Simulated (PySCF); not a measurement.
A run for PySCF: R-HF/3-21G on CH4 (SMILES C).

```python
from pyscf import gto, scf, dft, mp
from pyscf.data.elements import chemcore

mol = gto.M(
    atom='''
    C     0.38124237   -0.11754977    3.52916455
    H     0.55349860   -0.65886351    4.45809701
    H     0.85062973    0.86415866    3.60144098
    H     0.81378850   -0.67140835    2.69720127
    H    -0.69358647   -0.00597688    3.38228693
    ''',
    basis='3-21g',
    charge=0, spin=0, verbose=3, max_memory=1800)
mf = scf.RHF(mol)
mf.conv_tol = 1e-8
mf.max_cycle = 100
mf.kernel()
if not mf.converged:
    mf = mf.newton().run(mf.mo_coeff, mf.mo_occ)
```

Problem. Give the final energy of this run.

Solution. -39.9767 hartree.
